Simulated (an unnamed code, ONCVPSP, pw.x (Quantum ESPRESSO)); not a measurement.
## pw.x on bcc At: one setting changed

Potential: optimised norm-conserving Vanderbilt (ONCV), ONCVPSP 4.0.1.1 (patched build), PBE; core [Kr] 4d10 4f14, reference 5s2 5p6 5d10 6s2 6p5; waves: 5s+6s: rc 1.50 bohr, ncon 4, nbas 8, qcut 8.3 1/bohr, 2 projectors; 5p+6p: rc 1.45 bohr, ncon 5, nbas 10, qcut 8.6 1/bohr, 2 projectors; 5d: rc 1.80 bohr, ncon 4, nbas 9, qcut 8.1 1/bohr, 2 projectors, debl 1.9 Ha; local part: polynomial inside 1.05 bohr (lpopt 2, dvloc0 -1 Ha); core correction: Teter function, fcfact 4.5, rcfact 1.75.

The reference run (k-mesh 11³, cutoffs 85/340 Ry, Fermi–Dirac 0.01 Ry, mixing_beta 0.4, conv_thr 1e-9, no spin) gives -0.12 GPa at 40.611 Å³/atom, where all-electron LAPW gives -0.07 GPa. This run, with its own iteration cap, changes electron_maxstep to 2, a wrong or extreme entry chosen on purpose.

```
&control
  calculation='scf', prefix='x', pseudo_dir='./', outdir='./tmp', tstress=.true., disk_io='none'
/
&system
  ibrav=0, nat=1, ntyp=1, ecutwfc=85, ecutrho=340, nbnd=21,
  occupations='smearing', smearing='fd', degauss=0.01
/
&electrons
  conv_thr=1e-09, mixing_beta=0.4, electron_maxstep=2
/
ATOMIC_SPECIES
At 1.0 At.UPF
CELL_PARAMETERS angstrom
  -2.16534897 2.16534897 2.16534897
  2.16534897 -2.16534897 2.16534897
  2.16534897 2.16534897 -2.16534897
ATOMIC_POSITIONS crystal
At 0.0000 0.0000 0.0000
K_POINTS automatic
11 11 11 0 0 0
```

```bash
pw.x < At.scf.in > At.scf.out
```

Problem. How does the run end?

Solution. It does not reach self-consistency within its iteration cap.

```
Message from routine setup:
     using ibrav=0 with symmetry is DISCOURAGED, use correct ibrav instead
     lattice parameter (alat)  =       7.0874  a.u.
     unit-cell volume          =     274.0566 (a.u.)^3
     number of electrons       =        25.00
     number of Kohn-Sham states=           21
     kinetic-energy cutoff     =      85.0000  Ry
     charge density cutoff     =     340.0000  Ry
     scf convergence threshold =      1.0E-09
     Exchange-correlation= PBE
     number of k points=    56  Fermi-Dirac smearing, width (Ry)=  0.0100
     iteration #  1     ecut=    85.00 Ry     beta= 0.40
     c_bands:  1 eigenvalues not converged
     c_bands:  1 eigenvalues not converged
     c_bands:  1 eigenvalues not converged
     total energy              =    -579.51582052 Ry
     estimated scf accuracy    <       0.00087244 Ry
     iteration #  2     ecut=    85.00 Ry     beta= 0.40
     total energy              =    -579.51589609 Ry
     estimated scf accuracy    <       0.00021069 Ry
     convergence NOT achieved after   2 iterations: stopping
     Message from routine punch:
     Nothing written, as per user request (disk_io='none')
```

The run took about 30 s on one core of a shared host (Neoverse-V1, 32 threads, 247 GiB, load 10).

Quantum ESPRESSO was version 7.5.
